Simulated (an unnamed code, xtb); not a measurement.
## Isomers of C2H2ClF

2 of its isomers, all singlets with charge 0: A = 1-chloro-2-fluoroethylene `F/C=C/Cl`; B = fluorochloroethylene `C=C(F)Cl`.

Shapes, held fixed at every level: PBE0-D4/def2-TZVP. Programs: unnamed code, xtb 6.7.1, xtb 6.7.1 later snapshot.

A:

```xyz
6

F    -0.3083    1.7749    0.0897
C    -0.0150    0.5651   -0.3865
C     0.0051   -0.4865    0.4117
Cl    0.3787   -2.0492   -0.1811
H     0.1918    0.5519   -1.4495
H    -0.2103   -0.4202    1.4694
```

B:

```xyz
6

C    -0.3117    0.6724    0.1229
C     0.3050   -0.4692   -0.1068
F     1.6133   -0.5509   -0.2950
Cl   -0.4464   -2.0012   -0.2006
H     0.2617    1.5884    0.1621
H    -1.3798    0.6966    0.2711
```

Electronic energies in kJ/mol, without zero-point or thermal terms.

| level | kind | B − A |
| --- | --- | --- |
| GFN1-xTB | semi-empirical | -23.3 |
| HF/def2-SVP | Hartree–Fock | -7.3 |
| r2SCAN-D4/def2-TZVPP | meta-GGA | -17.4 |
| B3LYP-D4/def2-TZVPP | global hybrid | -12.6 |
| BHLYP-D4/def2-TZVPP | global hybrid | -11.4 |
| PBE0-D4/def2-TZVPP | global hybrid | -13.9 |
| B2PLYP/def2-TZVPP | double hybrid | -12.6 |
| MP2/def2-SVP | perturbation theory | -15.0 |
| CCSD(T)/CBS estimate | coupled cluster or CI | -12.0 |

The highest level, CCSD(T)/CBS estimate, puts B lowest of these. All levels agree on that. The B − A difference spans -23.3 to -7.3 kJ/mol over the levels. The CBS estimate extrapolates MP2 from def2-TZVPP and def2-QZVPP and adds CCSD(T) − MP2 in the triple-zeta set, cores frozen.

Time and hardware: PBE0-D4/def2-TZVP vibrational analysis in the unnamed code (2 runs, 6 atoms), 45 to 73 s each on 2 threads. The times give a sense of scale. Some hosts were shared with other jobs. The unnamed code was a development build.
